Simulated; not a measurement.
**Counterpoise correction, worked out**

The pair of NH₃ (SMILES N, atoms 1–4) and CH₃NO (SMILES NC=O, atoms 5–10), both closed shells, in one local arrangement (a lower one may exist), relaxed at PBE0-D4/def2-TZVP:

N1  (0.176, -0.337, -1.744)
H2  (-0.567, -0.588, -2.383)
H3  (-0.038, 0.584, -1.365)
H4  (1.027, -0.258, -2.287)
N5  (0.047, -0.565, 1.160)
C6  (-0.236, 0.718, 1.427)
O7  (-0.367, 1.593, 0.593)
H8  (0.165, -0.847, 0.184)
H9  (0.139, -1.228, 1.908)
H10  (-0.346, 0.928, 2.508)
(Å)

Program: an electronic-structure code. Basis: def2-TZVPPD. Cores are frozen in the correlated methods.

MP2 total energies in eV:

| system | geometry | basis functions | energy |
| --- | --- | --- | --- |
| pair | pair | all | -6152.16033 |
| NH₃ | as in the pair | all (partner as ghosts) | -1536.32693 |
| CH₃NO | as in the pair | all (partner as ghosts) | -4615.48013 |
| NH₃ | as in the pair | its own | -1536.30950 |
| CH₃NO | as in the pair | its own | -4615.46692 |
| NH₃ | free (PBE0-D4 minimum) | its own | -1536.31235 |
| CH₃NO | free (PBE0-D4 minimum) | its own | -4615.47758 |

Work out the interaction energy with and without the counterpoise correction, the superposition error, and the binding energy from the relaxed fragments.

Without correction: -6152.16033 − (-1536.30950) − (-4615.46692) = -0.38391 eV.
With correction (each fragment in the whole basis): -6152.16033 − (-1536.32693) − (-4615.48013) = -0.35327 eV = -8.15 kcal/mol.
The superposition error is the difference, 0.03064 eV, 8 % of the uncorrected value: each fragment borrows its partner's functions.
Deformation from the free shapes: 0.00285 eV for NH₃ and 0.01066 eV for CH₃NO.
Binding energy from relaxed fragments: -0.35327 + 0.00285 + 0.01066 = -0.33976 eV = -7.84 kcal/mol (electronic, without zero-point energy; negative means bound). For comparison, the corrected interaction energy by CCSD(T) at an estimated basis limit (MP2 extrapolated from triple and quadruple zeta, plus CCSD(T) − MP2 in triple zeta) is -0.379 eV.

No T1 diagnostic of these runs exceeds 0.017.

For scale, one of the runs: CCSD(T)/def2-TZVPPD, 253 basis functions, launched by `dft run in.yaml --threads 4 --pin off --events-out ev --progress --plain --max-ram 9574MiB`. Hardware: 4 CPU threads of an Intel Xeon 6975P-C, shared host. Wall time 33 s; peak host memory 6.3 GiB.
